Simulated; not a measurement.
System: 2H MoSe₂. Method: r²SCAN-D4 (plane waves, PAW).

Numerical settings: plane-wave cutoff 560 eV, 12×12×4 k mesh (along the axes of the cell as run), Fermi–Dirac smearing 0.01 eV, no spin polarisation, scalar-relativistic PAW data made under PBE.

Response to compression and expansion:

Shape and atoms are relaxed at each volume.

| V (Å³/atom) | P (GPa) | direct gap at Γ (eV) | smallest gap on the k mesh (eV) | c (Å) |
|---|---|---|---|---|
| 19.962 | 1.82 | 2.541 | 0.925 | 12.792 |
| 20.378 | 0.80 | 2.566 | 0.993 | 12.974 |
| 20.794 | 0.00 | 2.593 | 1.061 | 13.167 |
| 21.209 | -0.30 | 2.493 | 1.044 | 13.219 |
| 21.625 | -0.86 | 2.562 | 1.107 | 13.473 |

The fundamental gap (1.03 eV at the equilibrium volume, with added k points) lies elsewhere than Γ–Γ.

Spin–orbit coupling is not included.
